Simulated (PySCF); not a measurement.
The calculation used core-valence-separated Tamm–Dancoff BHandHLYP/aug-pcX-1 (pcseg-1 on H) in PySCF, non-relativistic, gas phase, PBE0-D3(BJ)/def2-SVP geometry. The energies are unshifted.

Main lines of an unknown, eV (oscillator strength): C K: 282.7 (0.066), 283.5 (0.070), 283.6 (0.043), 283.7 (0.080), 283.8 (0.037); N K: 396.2 (0.062), 400.9 (0.017), 401.3 (0.008). Listed: the first five lines at most of each edge with a tenth or more of its strongest line's intensity; roots within 0.03 eV on the same or equivalent atoms are summed. Only the lowest roots were sought, and the top ones are left out.

Question: Which candidate gives them?
A. `C1(CC1)C#N`
B. `C/C=C\C#N`
C. `[C-]#[N+]CC=C`
D. `C=NCC#C`

Answer: D. 

- `C#CCN=C`: C K: 282.7 (0.066), 283.5 (0.070), 283.6 (0.043), 283.7 (0.080), 283.8 (0.037); N K: 396.2 (0.062), 400.9 (0.017), 401.3 (0.008). First C line listed at 282.7 eV, hole on the imine carbon (1s→π*); first N line listed at 396.2 eV, hole on the imine nitrogen.
- `N#CC1CC1`: C K: 284.0 (0.062), 284.2 (0.063), 286.1 (0.065), 286.2 (0.051), 286.6 (0.011); N K: 397.1 (0.064), 397.5 (0.061), 402.5 (0.007). First C line listed at 284.0 eV, hole on the nitrile carbon (1s→π*); first N line listed at 397.1 eV, hole on the nitrile nitrogen (1s→π*).
- `[C-]#[N+]CC=C`: C K: 282.5 (0.060), 282.8 (0.063), 283.2 (0.081), 283.3 (0.080), 286.0 (0.010); N K: 398.7 (0.093). First C line listed at 282.5 eV, hole on the terminal =CH2 carbon (1s→π*); first N line listed at 398.7 eV, hole on the isocyanide nitrogen (1s→π*).
- `C/C=C\C#N`: C K: 282.3 (0.067), 283.1 (0.044), 283.7 (0.045), 284.0 (0.064), 285.8 (0.009); N K: 396.8 (0.055), 397.3 (0.064), 402.5 (0.009). First C line listed at 282.3 eV, hole on the alkene CH carbon (1s→π*); first N line listed at 396.8 eV, hole on the nitrile nitrogen (1s→π*).

One conformer each; other structures than these candidates weren't tested.

Shape of the structure used: `[CH:1]#[C:2][CH2:3][N:4]=[CH2:5]`: C2–C3–N4–C5 0°.

Cost: 4 timed runs behind this (inputs of 10 atoms) took 7 to 24 s of wall time each, on one thread of Arm Neoverse V1 or Intel Xeon 6975P-C (where recorded). Some hosts were shared with other jobs, which can slow a run.
